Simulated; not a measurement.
**Smallest direct gap on the k points sampled of K₃Sb (Fm-3m, No. 225; cell taken from a computed entry) at several levels of theory**

No measured value is used here.

```tsv
level (code)	value (eV)
LDA	0.69
PBE+SOC	0.75
r²SCAN+SOC	1.30
HSE06+SOC	1.30
G0W0@PBEsol	1.38
```

Computed values are for a static lattice. Levels without +SOC have no spin–orbit coupling; where heavier elements are present it shifts gaps, mostly down, and can invert bands.  Values are at the PBEsol cell; G0W0@PBEsol at a fixed cell, not relaxed at this level and not confirmed as the measured one. Cutoffs and k meshes differ between the levels. The program's density-functional and Hartree–Fock values are scalar-relativistic unless marked +SOC, with PAW data made under PBE.

The program is an electronic-structure code.
